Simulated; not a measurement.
Rock-salt SrSe was calculated with RPBE (plane waves, PAW).

The run printed, among other lines:

```
Crystal: 2 atoms, lattice volume = 64.988 Å³
Basis set: ecut = 520 eV, 1807 PW (Γ), exchange–correlation on 72×72×72 points (8 copies of the dense FFT grid, shifted against one another)
Bands: 17, of which v1, the nominal top of the filled ones, is band 13 counted from 1 (12 counted from 0)
Symmetry: 48 space group operations
Space group: Fm-3m (ITA 225), of the structure as read, at distance tolerance 4.0e-5 Å
k-points: 47 of 1000
Functional: x = rpbe, c = pbe(β = 0.06672455060314922)
SCF iter   1: F=—  HF=-9030.234179 eV  |F-HF|=—  |Δ(HF+E_count)|=         —  Δρ=1.64e-3  dr2=1.54e-3
SCF iter   2: F=—  HF=-9030.235401 eV  |F-HF|=—  |Δ(HF+E_count)|=   1.22e-3  Δρ=9.94e-4  dr2=3.02e-4
  ...
SCF iter   7: F=—  HF=-9030.235580 eV  |F-HF|=—  |Δ(HF+E_count)|=   1.49e-9  Δρ=9.73e-7  dr2=5.33e-10
SCF iter   8: F=-9030.235580 eV  HF=-9030.235580 eV  |F-HF|=1.82e-11  |Δ(HF+E_count)|=  1.09e-11  Δρ=2.81e-7  dr2=2.72e-11
SCF 1 converged in 8 iterations: F = -9030.235580 eV  dr2 = 2.72e-11
SCF converged after 8 iterations
Free energy (F): -9030.235580 eV
Internal energy: -9030.235580 eV  (E = F + TS)
E sigma→0 (E₀):  -9030.235580 eV
Fermi energy:    7.302701 eV
--- Forces (eV/Å), atoms counted from 1 ---
  atom   1  Sr    -0.00000000     0.00000000     0.00000000
  atom   2  Se     0.00000000     0.00000000     0.00000000
--- Stress (GPa, compression-positive) ---
        0.000008      -0.000000       0.000000
       -0.000000       0.000008      -0.000000
        0.000000      -0.000000       0.000008
  P = ⅓ Tr σ = 0.0000 GPa (0.000 kbar)
```

Problem. Write an input file that could have produced this run (the log leaves some choices open).

Solution. This is not unique; one that fits is 
Input:
```yaml
crystal:
  lattice:
    - [0.0, 3.1910629903, 3.1910629903]
    - [3.1910629903, 0.0, 3.1910629903]
    - [3.1910629903, 3.1910629903, 0.0]
  atoms:
    - { symbol: Sr, position: [0.0, 0.0, 0.0] }
    - { symbol: Se, position: [0.5, 0.5, 0.5] }
basis:
  ecutwfc: 520
  ecutrho_ratio: 4
  xc_grid: 2
kpoints:
  mp_grid: { grid: [10, 10, 10] }
  band_path:
    path:
      - [0.0, 0.0, 0.0]
      - [0.055556, 0.0, 0.055556]
      - [0.111111, 0.0, 0.111111]
      - [0.166667, 0.0, 0.166667]
      - [0.222222, 0.0, 0.222222]
      - [0.277778, 0.0, 0.277778]
      - [0.333333, 0.0, 0.333333]
      - [0.388889, 0.0, 0.388889]
      - [0.444444, 0.0, 0.444444]
      - [0.5, 0.0, 0.5]
      - [0.5625, 0.125, 0.5625]
      - [0.625, 0.25, 0.625]
      - [0.375, 0.375, 0.75]
      - [0.3375, 0.3375, 0.675]
      - [0.3, 0.3, 0.6]
      - [0.2625, 0.2625, 0.525]
      - [0.225, 0.225, 0.45]
      - [0.1875, 0.1875, 0.375]
      - [0.15, 0.15, 0.3]
      - [0.1125, 0.1125, 0.225]
      - [0.075, 0.075, 0.15]
      - [0.0375, 0.0375, 0.075]
      - [0.0625, 0.0625, 0.0625]
      - [0.125, 0.125, 0.125]
      - [0.1875, 0.1875, 0.1875]
      - [0.25, 0.25, 0.25]
      - [0.3125, 0.3125, 0.3125]
      - [0.375, 0.375, 0.375]
      - [0.4375, 0.4375, 0.4375]
      - [0.5, 0.5, 0.5]
      - [0.5, 0.458333, 0.541667]
      - [0.5, 0.416667, 0.583333]
      - [0.5, 0.375, 0.625]
      - [0.5, 0.333333, 0.666667]
      - [0.5, 0.291667, 0.708333]
      - [0.5, 0.25, 0.75]
      - [0.5, 0.1875, 0.6875]
      - [0.5, 0.125, 0.625]
      - [0.5, 0.0625, 0.5625]
    npoints: 1
hamiltonian:
  xc: rpbe
  dispersion: none
  pseudopotentials: { kind: paw }
scf:
  occupations: { method: fermi_dirac, width: 0.01 }
  convergence: { dr2_threshold: 0.0000000002 }
output:
  forces: true
  stress: true
  eigenvalues: true
  write_bands: true
```

The PAW data were made under PBE.
